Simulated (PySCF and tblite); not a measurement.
pyrrolidine, C4H9N, numbered as in [CH2:1]1[CH2:2][CH2:3][NH:4][CH2:5]1.

Geometries PBE0-D3(BJ)/def2-SVP; weights from B3LYP-D3(BJ)/cc-pVDZ (IEF-PCM, tetrahydrofuran) energies and GFN2-xTB thermal corrections, with symmetry numbers and mirror pairs. Conformers within 1 kcal/mol (GFN2-xTB free energy) were kept, 3 at most. GIAO shieldings: PBE0/pcSseg-1 (IEF-PCM, tetrahydrofuran). Shifts are against TMS (¹H), TMS (¹³C), NH3 (¹⁵N) at the same level. Run with PySCF (density fitting) and tblite.

The 5-ring runs over atoms 1–2–3–4–5.

| conformer | shape | symmetry | E(GFN2, own minimum) kcal/mol | E(DFT) kcal/mol |
| --- | --- | --- | --- | --- |
| 1 | 5-ring envelope (ring torsions 23, -37, 37, -23, 0°) | Cs | 0.00 | 0.00 |
| 2 | 5-ring envelope (ring torsions -26, 45, -45, 26, 0°) | Cs | 1.39 | 0.72 |

Q: How much do the weights at 298.15 K and the averaged shift of C1/C2 depend on how the conformers are weighted?

A: 
```csv
weighting,1 (%),2 (%),δ (ppm),rms dipole (D)
"DFT energy with thermal terms, symmetry and mirror images (full scheme)",51,49,26.3,1.14
DFT energy with symmetry and mirror images,77,23,26.9,1.25
bare DFT energy,77,23,26.9,1.25
GFN2-xTB energy with symmetry and mirror images,91,9,27.2,1.30
GFN2-xTB free energy,76,24,26.9,1.24
leading conformer alone,100,0,27.3,1.33
equal weights,50,50,26.3,1.14
```

The largest departure from the full scheme, 1.0 ppm, comes with: leading conformer alone.


¹⁵N shifts are against a computed isolated NH3 molecule, about 20 ppm from the liquid.

Time and hardware: the calculation behind this (14 atoms in its input) took 25 s (wall time) on one thread of Arm Neoverse V1. The host was shared, so the time is rough.
